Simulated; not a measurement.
A first try at vertical energies of changing the electron count of C3H6O2, SMILES OCC1CO1, using the Python package of the program (0.2.0).

Script `ip_c3h6o2.py`:
```python
# -*- coding: utf-8 -*-
"""Vertical ionisation energy and electron affinity of C3H6O2."""

import dft as az
from ase import Atoms


def energy_of(molecule, charge=0, unpaired=0):
    calc = molecule.calculation().basis(gaussian="def2-SVPD").correlation("MP2").kpoints(2, 2, 2)
    if charge:
        calc = calc.charge(charge)
    if unpaired:
        calc = calc.spin("collinear", total=unpaired)
    return calc.run().report["free_energy_ev"]


def main():
    atoms = Atoms(["O", "C", "C", "C", "O", "H", "H", "H", "H", "H", "H"], positions=[
        (-1.1215, 0.6789, 1.6123),
        (-0.6693, -0.3545, 0.8195),
        (0.5126, 0.1069, 0.0706),
        (0.8567, -0.246, -1.3606),
        (0.2726, 1.0231, -0.9961),
        (-1.2688, 1.4912, 0.9857),
        (-0.3876, -1.175, 1.4963),
        (-1.4201, -0.672, 0.1384),
        (1.3917, 0.3306, 0.7719),
        (1.8065, -0.2992, -1.69),
        (0.0926, -0.9408, -1.8273),
    ])
    molecule = az.Crystal.molecule_from_ase(atoms)

    # total-energy differences at one geometry
    parent = energy_of(molecule, 0, 0)
    cation = energy_of(molecule, 1, 1)
    print(f"E(N)   = {parent:.5f} eV")
    print(f"E(N-1) = {cation:.5f} eV  (1 unpaired)")
    print(f"vertical ionisation energy {cation - parent:.3f} eV")
    anion = energy_of(molecule, -1, 1)
    print(f"E(N+1) = {anion:.5f} eV  (1 unpaired)")
    print(f"vertical electron affinity {parent - anion:.3f} eV" + ("" if anion < parent else " (unbound in this basis)"))
    print(f"fundamental gap IP - EA = {cation + anion - 2 * parent:.3f} eV")


if __name__ == "__main__":
    main()
```

```console
$ python ip_c3h6o2.py
Traceback (most recent call last):
  File "ip_c3h6o2.py", line 46, in <module>
    main()
    ~~~~^^
  File "ip_c3h6o2.py", line 34, in main
    parent = energy_of(molecule, 0, 0)
  File "ip_c3h6o2.py", line 14, in energy_of
    return calc.run().report["free_energy_ev"]
           ~~~~~~~~^^
  ...
dft.RefusalError: invalid value for `basis.gaussian`: such a run doesn't read kpoints; remove what it names
```
(Library frames cut from the traceback.)

Why does it end like this?

The fault: a molecule in a Gaussian basis takes no k-points. The change:

```diff
--- before
+++ after
@@ -8,3 +8,3 @@
 def energy_of(molecule, charge=0, unpaired=0):
-    calc = molecule.calculation().basis(gaussian="def2-SVPD").correlation("MP2").kpoints(2, 2, 2)
+    calc = molecule.calculation().basis(gaussian="def2-SVPD").correlation("MP2")
     if charge:
```

After the fix:

Running `python ip_c3h6o2.py` prints:
```text
E(N)   = -7275.69576 eV
E(N-1) = -7264.56145 eV  (1 unpaired)
vertical ionisation energy 11.134 eV
E(N+1) = -7273.49698 eV  (1 unpaired)
vertical electron affinity -2.199 eV (unbound in this basis)
fundamental gap IP - EA = 13.333 eV
```

Caveats:
- Total energies depend on the basis set; only differences at equal settings carry meaning.
- The geometry is a force-field or estimated start, not a minimum of this method, and the basis set is short of its limit. All parts are taken at fixed geometry, without zero-point energy. At an unrelaxed start these energies can be a whole eV from those at the minimum, and a small affinity can change sign.
- A negative electron affinity means that the anion is unbound here; its size hangs on the basis and tends to about zero as the basis grows, and so does its part in any gap built on it.
- Finished in 110 s on 1 thread of Arm Neoverse V1, on a shared host, peak memory 0.55 GiB.
